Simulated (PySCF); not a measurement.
PySCF input:

```python
from pyscf import gto, scf, mp, cc as ccmod

mol = gto.M(
    atom='''
    P     0.00000000    0.00000000    0.00000000
    ''',
    basis='cc-pvdz',
    charge=0,
    spin=3,
    symmetry='D2h',
    verbose=4,
)

mf = scf.UHF(mol)
mf.conv_tol = 1e-10
mf.max_cycle = 100
mf.kernel()
mp2 = mp.MP2(mf, frozen=5).run()
cc = ccmod.CCSD(mf, frozen=5)
cc.max_cycle = 100
cc.kernel()
et = cc.ccsd_t()
print(f'E(CCSD(T)) = {cc.e_tot + et:.9f}')
```

Question: Which total energy does the run end on?

Answer: -340.79133 Eh (CCSD(T)/cc-pVDZ).
